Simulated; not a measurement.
Molecule: N₂O (charge 0, triplet). 
Coordinates optimised at B3LYP-D3(BJ)/def2-TZVP:
```xyz
3

N     -1.1232     0.1723     0.0496
N     -0.0717    -0.3827    -0.1387
O      1.0455     0.1842     0.0779
```
Charge 0, spin multiplicity 3.

Q: Give the harmonic wavenumbers at B3LYP-D3(BJ)/def2-TZVP (finite differences of forces, unscaled).

A: 653, 927, 1559 cm⁻¹. Zero-point energy 4.5 kcal/mol.

Q: From these and the geometry, give the ideal-gas thermochemistry at 298.15 K and 1 atm (rigid rotor, harmonic oscillator).

A: Point group Cs, rotational symmetry number 1. Rotational constants 149.5, 14.33, 13.08 GHz. S(trans) 37.27, S(rot) 19.98, S(vib) 0.50, S(elec, spin only) 2.18, S 59.9 cal/(mol K). H(298) - H(0) 2.49 kcal/mol; G - E(el) -10.9 kcal/mol.
